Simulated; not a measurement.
Reactions of C4H5N (`C=C1CC1=N`).

Gas-phase electronic energies from the program, PBE0-D4/def2-TZVP geometries. CCSD(T)/CBS is the MP2 limit (def2-TZVPP, def2-QZVPP) plus CCSD(T) − MP2 in def2-TZVPP, frozen cores. This one scheme is used for every species, atoms too. Double bonds are as drawn, so ΔE can hold a change between cis and trans. DFT in def2-TZVPP. No spin–orbit coupling; open shells (•) take unrestricted orbitals. Spin–orbit coupling would lower the free atoms: a little for C. Each species was taken in one conformer, which may not be the lowest.

```csv
reaction,B2PLYP (eV),CCSD(T)/CBS(def2) (eV)
`C=C1CC1=N` → `C=CCC#N`,-1.99,-2.03
`C=C1CC1=N` → `C=NC#CC`,-0.41,-0.34
`C=C1CC1=N` → `N#CC1CC1`,-1.78,-1.80
`C=C1CC1=N` → 4 C• + 5 H• + N•,43.59,43.68
`C=C1CC1=N` → `C/C=C/C#N`,-2.20,-2.17
`C=C1CC1=N` → `c1cc[nH]c1`,-2.64,-2.68
`C=C1CC1=N` → `C=C=CN=C`,-0.39,-0.36
`C=C1CC1=N` → `C#C/N=C\C`,-0.46,-0.42
`C=C1CC1=N` → `CC=C=C=N`,-0.58,-0.45
```

Largest T1 diagnostic: 0.015, for `CC=C=C=N`.

Wall times of runs on species here: PBE0-D4/def2-TZVP vibrational analysis (8 runs), 69 s to 6.1 min each. They ran on 2 to 4 threads of various Arm Neoverse and Intel Xeon processors (where recorded). Some shared hosts; development build.
